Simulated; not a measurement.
`C#CSCN` + H₂ → `C#CSC` + NH₃ at 500 K and 1 bar (hydrogenolysis of a C–N bond).

Isolated molecules relaxed with PBE0-D4/def2-TZVP; ΔE leaves out vibrations. CCSD(T)/CBS adds triple-zeta CCSD(T) − MP2 to the extrapolated MP2 energy (def2 sets, frozen cores). This one scheme is used for every species. Each species was taken in one conformer, which may not be the lowest.

```csv
species,CCSD(T)/CBS energy (Eh),H − E (kJ/mol),S (J/(mol·K))
`C#CSCN`,-569.56467,241.3,387.3
H₂,-1.17544,41.0,145.5
`C#CSC`,-514.26192,185.7,349.7
NH₃,-56.50880,108.2,211.8
```

H − E and S are ideal-gas, rigid-rotor, harmonic terms from PBE0-D4/def2-TZVP, for one conformer and one mirror image of each species. For small species the MP2-based limit differs from directly extrapolated CCSD(T) by up to some mEh (0.8 for H₂); such offsets cancel only in part. 1 Eh = 2625.50 kJ/mol, R = 8.31446 J/(mol·K).

Task: By hand: ΔE, ΔH, ΔS and ΔG.

Result: ΔE = (-514.26192) + (-56.50880) − (-569.56467) − (-1.17544) = -0.03061 Eh = -80.4 kJ/mol. Δ(H − E) = 185.7 + 108.2 − 241.3 − 41.0 = 11.6, so ΔH = -68.8 kJ/mol. ΔS = 349.7 + 211.8 − 387.3 − 145.5 = 28.7 J/(mol·K). ΔG = -68.8 − 500 × (28.7)/1000 = -83.1 kJ/mol.

Task: By hand: the equilibrium constant, and the temperature at which ΔG would vanish if ΔH and ΔS stayed fixed.

Result: log₁₀ K = −ΔG/(RT ln 10) = 8.7. ΔH and −TΔS have one sign here, so there is no such temperature.

ΔH outweighs TΔS. A doubt of 5 kJ/mol in ΔE shifts log₁₀ K by 0.5 here. Other conformers and mirror images would add mixing entropy, several J/(mol·K) or more a flexible species. These are equilibria of isolated gas molecules and say nothing of rates. Largest T1 diagnostic: 0.013 (customary marks: 0.02 for closed shells, 0.045 for open ones).

Wall times of runs on species here (2 to 10 atoms): PBE0-D4/def2-TZVP relaxation (4 runs), 0.15 to 34 s each; PBE0-D4/def2-TZVP vibrational analysis (4 runs), 0.15 s to 2.4 min each. They ran on 2 to 4 threads of AMD EPYC 7R13 or Arm Neoverse V1 (where recorded). Some hosts were shared, so the times are rough. The program was a development build.
